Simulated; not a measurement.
`FCC1CC1` and `OC1CC1` differ in one atom or group.

PBE0-D4/def2-TZVP geometries, multiplicity 1. Each molecule was computed in one conformer, which needn't be the lowest.

```tsv
property	`FCC1CC1`
LUMO energy (PBE0/def2-TZVPP) / eV	1.53
HOMO–LUMO gap (PBE0/def2-TZVPP) / eV	9.99
size of the dipole moment (PBE/def2-TZVPP) / D	1.80
HOMO–LUMO gap (PBE/def2-TZVPP) / eV	7.82
HOMO energy (B3LYP/def2-TZVPP) / eV	-8.25
HOMO energy (PBE/def2-TZVPP) / eV	-7.11
```

Question: Give the same properties after the change, and the shifts. (Best estimate.)

Answer: The calculation gave: 
```csv
property,`OC1CC1`,shift
LUMO energy (PBE0/def2-TZVPP) / eV,1.29,-0.24
HOMO–LUMO gap (PBE0/def2-TZVPP) / eV,8.84,-1.15
size of the dipole moment (PBE/def2-TZVPP) / D,1.41,-0.39
HOMO–LUMO gap (PBE/def2-TZVPP) / eV,6.46,-1.36
HOMO energy (B3LYP/def2-TZVPP) / eV,-7.32,0.93
HOMO energy (PBE/def2-TZVPP) / eV,-6.05,1.06
```

With PBE0 the HOMO rises by 0.91 eV and the LUMO falls by 0.24 eV, so the gap narrows by about 1.15 eV. PBE moves the HOMO by 1.06 eV and ωB97M-V by 0.86 eV. The zero-point energy changes by -44.1 kJ/mol with -6 modes. Dipoles are sizes alone; their direction can turn.

B3LYP here is the variant with VWN-RPA as its local correlation; programs differ in this.

Positive LUMOs are unbound, so they and the gaps depend on the basis.

Wall times of runs on species here (10 to 12 atoms): PBE0-D4/def2-TZVPP single point (2 runs), 1.1 to 2.6 s each; PBE0-D4/def2-TZVP vibrational analysis (2 runs), 50 s to 2.2 min each. They ran on 4 threads of Arm Neoverse V1 or Intel Xeon Platinum 8488C (where recorded). Some hosts were shared, so the times are rough. The program was a development build.
